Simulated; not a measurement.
Cost and result for the atomization energy of `C=CNCF` (11 atoms, 10 bonds).

| atom | x (Å) | y (Å) | z (Å) |
| --- | --- | --- | --- |
| C1 | -1.378 | 0.814 | 0.343 |
| C2 | -0.224 | 0.517 | 0.936 |
| N3 | 0.845 | -0.168 | 0.382 |
| C4 | 0.821 | -0.653 | -0.929 |
| F5 | -0.016 | -1.760 | -1.097 |
| H6 | -2.099 | 1.429 | 0.862 |
| H7 | -1.640 | 0.456 | -0.644 |
| H8 | -0.028 | 0.858 | 1.948 |
| H9 | 1.451 | -0.643 | 1.028 |
| H10 | 0.447 | 0.121 | -1.604 |
| H11 | 1.822 | -0.972 | -1.225 |

Charge 0, multiplicity 1. The geometry is a stationary point of PBE0-D4/def2-TZVP. It is one conformer, not always the lowest. Program: an electronic-structure code. All runs use 4 threads of an Arm Neoverse V2 on a shared host. Times are those of one run each, without the atoms' runs, and a repeat can differ threefold. Electronic energies, without spin–orbit coupling; frozen cores. CCSD(T)/CBS adds CCSD(T) − MP2 in def2-TZVPP to the MP2 limit, and its time is that of the two runs behind it. T1 = 0.012. B3LYP takes the VWN-RPA correlation (the form of Gaussian; ORCA's B3LYP/G).

CCSD(T)/CBS is a level of theory with its own doubt, some kJ/mol a heavy atom from the limit and from the frozen cores, so smaller differences don't rank the functionals.

| level | functions | wall time | atomization (kJ/mol) | difference from CCSD(T)/CBS | per bond |
| --- | --- | --- | --- | --- | --- |
| PBE-D4/def2-TZVPP (with forces) | 239 | 1.9 s | 4493.1 | 149.6 | 15.0 |
| PBE0-D4/def2-TZVPP | 239 | 1.9 s | 4386.2 | 42.7 | 4.3 |
| B3LYP-D4/def2-TZVPP (with forces) | 239 | 2.9 s | 4368.4 | 24.9 | 2.5 |
| r2SCAN-D4/def2-TZVPP (with forces) | 239 | 3.5 s | 4358.1 | 14.6 | 1.5 |
| B2PLYP/def2-TZVPP | 239 | 3.8 s | 4317.0 | -26.5 | -2.6 |
| ωB97X-V/def2-TZVPP | 239 | 5.5 s | 4360.7 | 17.2 | 1.7 |
| ωB97M-V/def2-TZVPP (with forces) | 239 | 7.5 s | 4367.9 | 24.4 | 2.4 |
| MP2/def2-QZVPP | 465 | 16 s | 4376.6 | 33.1 | 3.3 |
| CCSD(T)/def2-TZVPP | 239 | 110 s | 4228.0 | -115.5 | -11.5 |
| CCSD(T)/CBS(def2) | – | 2.1 min | 4343.5 | 0.0 | 0.0 |

The D4 term adds +28.3 kJ/mol with B3LYP and +14.8 kJ/mol with PBE0; it sums over pairs of atoms, weighted by their polarisabilities, and B3LYP, whose exchange is more repulsive, gets the larger term. In def2-TZVPP, CCSD(T) changes the Hartree–Fock value by +1135.2 kJ/mol (the triples alone add +71.1 kJ/mol) and MP2 changes it by +1215.5 kJ/mol; breaking electron pairs costs correlation energy, which Hartree–Fock lacks. From PBE to PBE0 (25 % exact exchange), in def2-TZVPP and without D4, the atomization energy moves by −103.9 kJ/mol: exact exchange takes away binding that semilocal exchange gives to molecules.
